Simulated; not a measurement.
Basis-set extrapolation for C₃H₇NO (`C=NC(C)O`) (PBE0-D4/def2-TZVP geometry, frozen core). Multiplicity 1, RHF reference.

|  | def2-TZVPP | def2-QZVPP |
| --- | --- | --- |
| HF | -247.063939 | -247.075548 |
| MP2 correlation | -0.948912 | -1.014706 |
| CCSD(T) correlation | -1.024193 | not run |

Energies in hartree. Use E(X) = E(∞) + A·exp(−7.88·√X) for Hartree–Fock and E(X) = E(∞) + B·X^(−2.97) for correlation, with X = 3 and 4, and add CCSD(T) minus MP2 of the smaller set to the MP2 limit.

What is the CCSD(T) energy at the basis-set limit?

HF limit: -247.075548 + (-0.011609) × 0.13774 = -247.07715. MP2 limit: -1.014706 + (-0.065794) × 0.74074 = -1.06344. Higher-order term: -1.024193 − (-0.948912) = -0.07528. Total: -248.21587 hartree, 335.4 kJ/mol below CCSD(T)/def2-TZVPP.

Wall-clock times of runs on this molecule (12 atoms): PBE0-D4/def2-TZVPP single point, 2 s; CCSD(T)/def2-TZVPP single point, 2.4 min. They ran on 4 threads of Arm Neoverse V2. The hosts were shared, so the times are rough. The program was a development build.
